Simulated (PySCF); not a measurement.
## Gas-phase XPS of `N#CCCF`, computed

Compound: C3H4FN.
Cartesian coordinates in Å at the PBE0-D3(BJ)/def2-SVP level; atoms count from 1:
```xyz
9
C3H4FN angstrom
N      2.5129   -0.6714    0.7080
C      1.5666   -0.1395    0.3079
C      0.3579    0.5035   -0.1844
C     -0.8809   -0.3583    0.0205
F     -1.9647    0.3181   -0.4624
H      0.4772    0.7259   -1.2567
H      0.2241    1.4665    0.3337
H     -1.0326   -0.5724    1.0912
H     -0.7814   -1.3160   -0.5163
```

Computed, not measured: PySCF, delta-SCF UKS SCAN, pcX-2 on the ionised atom, pcseg-1 elsewhere, spin-free X2C. Vertical ΔSCF values, vacuum level as zero.

Task: List the computed XPS lines with their assignment.

Result: 
```tsv
atom(s)	environment	level	binding energy (eV)	above the level's lowest (eV)	count
F5	alkyl fluorine	F 1s	693.30	0.00	1
N1	nitrile nitrogen	N 1s	405.56	0.00	1
C4	sp3 C–F carbon	C 1s	294.09	+1.28	1
C3	sp3 carbon next to a nitrile	C 1s	292.88	+0.07	1
C2	nitrile carbon	C 1s	292.81	0.00	1
```

Lowest listed C 1s: C2, bonded to N (triple bond) and C. Highest, 1.28 eV above it: C4, bonded to F, C and 2 H. Summing the Pauling electronegativity differences to the bonded atoms, each weighted by its formal bond order, gives +1.47 for the lowest site and +0.73 for the highest; the largest sum, +1.47, belongs to C2, 1.28 eV below the top. The smallest sum, -0.70, belongs to C3, 0.07 eV above the lowest.

Task: What is the longest wavelength that can ionise C 1s of C3 vertically?

Result: λ = hc/E = 12398.42 eV Å / 292.88 eV = 42.333 Å.

Task: Express the binding energy of C 1s of C3 in atomic units and per mole.

Result: 292.88 eV = 10.7631 Eh = 28259 kJ/mol.

One conformer (not necessarily the lowest) at the PBE0-D3(BJ)/def2-SVP geometry, without solvent, vibrations or thermal averaging.

Timing: the PySCF run behind this (9 atoms in its input) took 17 s on one thread (processor not recorded).
